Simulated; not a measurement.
Isomers of C$_{3}$H$_{6}$N$_{2}$, relaxed with PBE0-D4/def2-TZVP; electronic energies, one conformer each and not always the lowest. Functionals use def2-TZVPP; CBS adds triple-zeta CCSD(T) − MP2 to the MP2 limit of def2-TZVPP and def2-QZVPP.

Question: Order them by energy at frozen-core CCSD(T)/CBS, lowest first. (Best estimate.)
A. `CC1N=C1N`
B. `C=NC(C)=N`
C. `CNC1C=N1`
D. `NC1=NCC1`
E. `CN1C=NC1`

Answer: B (0.0 kJ/mol), D (7.6 kJ/mol), A (62.4 kJ/mol), E (88.6 kJ/mol), C (139.0 kJ/mol).

Question: How do PBE-D4, B2PLYP, B3LYP-D4, ωB97M-V place them (kJ/mol, against `C=NC(C)=N`)? (Best estimate.)

Answer: The calculation gave: 
```csv
isomer,PBE-D4,B2PLYP,B3LYP-D4,ωB97M-V
`CC1N=C1N`,47.0,61.4,65.5,55.1
`CN1C=NC1`,80.3,94.1,98.5,85.7
`CNC1C=N1`,136.3,145.0,151.0,137.3
`NC1=NCC1`,-0.1,13.6,17.8,1.2
```

B3LYP here is the variant with VWN-RPA as its local correlation; programs differ in this.

Wall times of runs on species here: CCSD(T)/def2-TZVPP single point (5 runs), 30 s to 2.9 min each. They ran on 4 threads of various Arm Neoverse and Intel Xeon processors. Shared hosts; development build.
